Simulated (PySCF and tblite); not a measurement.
Results of a calculation; reference values are marked as such.
pyrrolidine, C₄H₉N, numbered as in [CH2:1]1[CH2:2][CH2:3][NH:4][CH2:5]1.

Free energies: PBE0-D3(BJ)/def2-TZVP (IEF-PCM, chloroform) on PBE0-D3(BJ)/def2-SVP structures plus GFN2-xTB thermal terms, symmetry and mirror images included. Conformers within 3 kcal/mol (GFN2-xTB free energy) were kept, 8 at most. Couplings: B3LYP/pcJ-1 (gas phase; spin-dipole term only for pairs with B, N, F, Si or P). Couplings are for ¹³C, ¹H, ¹⁵N; a prime marks the second kind of pair between the same two sets of atoms. Programs: PySCF with density fitting and tblite.

The 5-ring runs over atoms 1–2–3–4–5.

```json
{"conformer": "1", "shape": "5-ring envelope (ring torsions -26, 44, -44, 26, 0°)", "weight %": "62.6"}
{"conformer": "2", "shape": "5-ring envelope (ring torsions 23, -37, 37, -22, 0°)", "weight %": "37.4"}
```

(1) Give the couplings in each conformer and the averages at 298.15 K (pairs that fast motion interchanges averaged).

Answers

(1) 
| coupling | pairs | 1 | 2 | average (Hz) |
| --- | --- | --- | --- | --- |
| ¹J(C1,C2) | 1 | 35.0 | 39.1 | 36.6 |
| ²J(C1,N4) | 2 | -5.1 | 0.9 | -2.9 |
| ¹J(C1,C5) | 2 | 36.7 | 32.0 | 34.9 |
| ¹J(C1,H1) | 4 | 136.9 | 135.6 | 136.4 |
| ²J(C1,H2) | 4 | -2.7 | -2.4 | -2.6 |
| ³J(C1,H3) | 4 | 4.6 | 3.7 | 4.2 |
| ³J(C1,H4) | 2 | 11.0 | -0.2 | 6.8 |
| ²J(C1,H5) | 4 | -2.0 | -0.1 | -1.3 |
| ¹J(C3,N4) | 2 | -4.6 | -2.3 | -3.7 |
| ³J(H1,C3) | 4 | 1.9 | 2.2 | 2.0 |
| ²J(H2,C3) | 4 | -2.5 | -2.1 | -2.3 |
| ¹J(C3,H3) | 4 | 139.9 | 142.6 | 140.9 |
| ²J(C3,H4) | 2 | 0.1 | -2.8 | -1.0 |
| ³J(C3,H5) | 4 | 7.0 | 5.6 | 6.5 |
| ³J(H1,N4) | 4 | -2.3 | -0.5 | -1.6 |
| ²J(H3,N4) | 4 | -2.6 | -3.2 | -2.8 |
| ¹J(N4,H4) | 1 | -70.2 | -64.8 | -68.2 |
| ²J(H1,H1) | 2 | -13.5 | -14.0 | -13.7 |
| ³J(H1,H2) | 2 | 5.2 | 5.5 | 5.3 |
| ³J(H1,H2′) | 2 | 13.2 | 13.2 | 13.2 |
| ⁴J(H1,H3) | 4 | -0.6 | -0.7 | -0.6 |
| ³J(H1,H5) | 4 | 6.1 | 6.4 | 6.2 |
| ³J(H1,H5′) | 4 | 9.2 | 9.3 | 9.2 |
| ²J(H3,H3) | 2 | -9.0 | -14.4 | -11.0 |
| ³J(H3,H4) | 4 | 2.0 | 11.3 | 5.4 |
| ⁴J(H3,H5) | 2 | -0.9 | -0.5 | -0.8 |

The calculation behind this (14 atoms in its input) took 81 s of wall time on one thread of Arm Neoverse V2. The host was shared with other jobs.
